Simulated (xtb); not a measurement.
xtb input:

```bash
xtb mol.xyz --gfn 2 --ohess tight --chrg 0 --uhf 0
```
mol.xyz:
```
6

C      0.02895833     0.01054474     0.66386122
C      0.03402595    -0.02094347    -0.68086062
Cl     0.03671341     1.42241892     1.57281290
Cl    -0.02462554    -1.47333868     1.61148905
Cl     0.02660801    -1.45694266    -1.60498696
Cl    -0.01308317     1.43389625    -1.57111923
```

Predict the final energy.

-22.45416 Eh (GFN2-xTB).
